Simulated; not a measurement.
Input (RI-MP2/def2-TZVPPD): A basis named .json is the Basis Set Exchange file of that set.

Input:
```yaml
crystal:
  periodic: [false, false, false]
  atoms:
    - {symbol: N, position_ang: [-0.00000000, -0.00000000, -0.13023549]}
    - {symbol: H, position_ang: [0.00000000, 0.00000000, 0.91164840]}
basis:
  gaussian:
    orbitals: def2-TZVPPD.json
    fitting: {mean_field: def2-universal-jkfit, correlation: def2-TZVPPD-RIFIT.json}
total_charge: 1
magnetization: {spin_polarized: true, initial_magnetization: 1}
correlation: {method: mp2, electrons: outside_noble_gas}
```

Output:

```
Functional definition: HF
integrals: 0.00 GiB planned
95 factors; integrals over basis functions are off by at most 9.6e-1 eV
131 factors; integrals over basis functions are off by at most 6.9e-1 eV
mean field: 0.06 GiB planned
mean field evaluation 1: about -1482.9922 eV, gradient 9.4e0 eV
mean field evaluation 2: about -1483.3174 eV, gradient 2.0e0 eV
mean field evaluation 4: about -1483.3438 eV, gradient 1.4e-1 eV
mean field evaluation 8: about -1483.4663 eV, gradient 9.0e-1 eV
mean field evaluation 16: about -1483.3435 eV, gradient 2.5e-1 eV
mean field evaluation 32: about -1483.5723 eV, gradient 2.6e-1 eV
mean field -1483.57552083 eV, -54.5203947870 hartree, gradient 9.5e-7 eV, S^2 1.237215; 8 other end points of the search recorded, 0 dependent functions left out
1 core orbitals not correlated
reference -1483.57552083 eV, -54.5203947870 hartree; 3, 2 occupied and 50, 51 virtual orbitals, 131 factors
second order -2.67252791 eV of doubles, -0.00000000 eV of singles
Total energy: -1486.24804874 eV, -54.6186083763 hartree
```

The determinant is spin-contaminated: <S^2> is 1.24 against 0.75 for a pure state.
